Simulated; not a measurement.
1T (CdI2-type) HfTe2 (structure not from a measured cell), treated with PBE-D4 (plane waves, PAW).

Numerical settings: plane-wave cutoff 500 eV, scalar-relativistic PAW data made under PBE.

Computed at the level's own relaxed cell.

Problem. Give the computed equilibrium volume per atom, equilibrium lattice constant a and c axis length.

Solution. 
* **equilibrium volume per atom**: 29.12 Å³/atom
* **equilibrium lattice constant a**: 3.904 Å
* **c axis length**: 6.618 Å

Note: the relaxation could not lower the start's symmetry, so the cell can be a saddle point above a distorted one.

Spin–orbit coupling is not included.

Cost on a shared machine: roughly 120 core-seconds.
